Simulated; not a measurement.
System: benzene, C₆H₆, charge 0, multiplicity 1. SMILES: c1ccccc1
Geometry: optimised at B3LYP-D3(BJ)/def2-TZVP.

Wanted: enthalpy of formation at 298 K, in kcal/mol. Set-up: spin-orbit terms left out; non-relativistic; UHF or UKS for open shells; no dispersion term unless named. Ab initio and DFT rows: single points at B3LYP-D3(BJ) geometries, with unscaled harmonic terms from B3LYP/6-31G* at its own minima, enthalpies of formation by atomisation with measured atoms. The Hartree-Fock reference of c1ccccc1 is unstable towards a lower, spin-broken solution.

| species | coefficient | E at HF/3-21G, Eh | E at B3LYP/def2-TZVPD, Eh | H(298 K) - E, kcal/mol |
|---|---|---|---|---|
| c1ccccc1 | +1 | -229.41873 | -232.33821 | 66.54 |
| C atom | -6 | -37.48107 | -37.85953 | - |
| H atom | -6 | -0.49620 | -0.50215 | - |

The atoms take no thermal term, since their enthalpies of formation at 0 K are used: the result is the sum of coefficient times E, plus the molecule's thermal term, plus number times (enthalpy of formation minus H(298) - H(0)) over the atoms. Measured values of the atoms (G2/97 table in ASE), kcal/mol:

```
atom  number  enthalpy of formation of the gas at 0 K  H(298) - H(0) of the element's standard state
----  ------  ---------------------------------------  ---------------------------------------------
C          6                                   169.98                                           0.25
H          6                                    51.63                                           1.01
```

Measured values: Active Thermochemical Tables 1.112 (ions: stationary electron), as tabulated in the package chemicals; they hold spin-orbit and core effects, anharmonicity.  Value to compare with, the measured value: 19.9 kcal/mol. 1 Eh = 627.5095 kcal/mol.

Question: Work the quantity out at each level, and compare with the measured value.

Answer: 
- HF/3-21G: the sum of coefficient times E is -1.55511 Eh, or -975.85 kcal/mol; the thermal terms add 66.54; the atoms' measured terms add 1322.10. Result: 412.8 kcal/mol. Its error against the measured value is 392.9 kcal/mol.
- B3LYP/def2-TZVPD: the sum of coefficient times E is -2.16813 Eh, or -1360.52 kcal/mol; the thermal terms add 66.54; the atoms' measured terms add 1322.10. Result: 28.1 kcal/mol. Its error against the measured value is 8.2 kcal/mol.
